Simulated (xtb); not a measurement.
Here is a job for xtb: the cation O2+ in a quartet state, which is an excited state (the ground state is a doublet).
```
$ xtb mol.xyz --gfn 0 --chrg 1 --uhf 3 --json

# file mol.xyz
2

O     -0.00000000    -0.00000000    -0.60495136
O      0.00000000     0.00000000     0.60495136
```

Problem. Give the total energy at the level xtb with GFN0-xTB.

Solution. -4.3194 Eh
